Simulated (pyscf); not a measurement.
`[O]=[Sn]` [singlet] + `[FH]` -> `[O]=[SnH][F]`, an insertion (singlet surface; F–H broken, F–Sn, H–Sn formed). PySCF, gas phase, ωB97X-D3(BJ)/def2-SVP geometries. Correlated levels are frozen-core, on RHF or UHF. ΔMP2 is the change of the MP2 total energy from the triple- to the quadruple-zeta basis. Energies in kJ/mol from the separated reactants.

Small-basis levels: PySCF, no dispersion term, spherical d functions. 

Task: In single points HF/6-31G*+LANL2DZ puts the saddle at 276.7 kJ/mol and the reaction energy at +31.8 kJ/mol. Should these be trusted to within a few kcal/mol? Compare with CCSD(T)/def2-TZVPP + ΔMP2(QZVPP).

Result: CCSD(T)/def2-TZVPP + ΔMP2(QZVPP) gives ΔE‡ = 209.4 kJ/mol and ΔE = +73.5 kJ/mol. HF/6-31G*+LANL2DZ lies 67.3 kJ/mol over it in the barrier and 41.7 kJ/mol under it in the reaction energy, so on this step it does not hold to within 12.6 kJ/mol. CCSD(T)/def2-TZVPP + ΔMP2(QZVPP) has limits of its own. O=SnH–F lies 303.1 kJ/mol over its isomer HO–Sn:–F [singlet] (electronic energy, ωB97M-D3(BJ)). One saddle was located; it need not be the lowest between these sides. The CCSD(T) − MP2 part came from the unnamed code, without density fitting, on the same reference. The largest closed-shell T1 diagnostic is 0.033, which may signal static correlation. The frozen core leaves the outer d or s,p core shells of the metals and heavy elements correlated in the MP2 and CC values, and def2-TZVPP describes them poorly, which can shift differences by a few kcal/mol. Elements past Kr carry the def2 core potentials, without spin-orbit coupling.
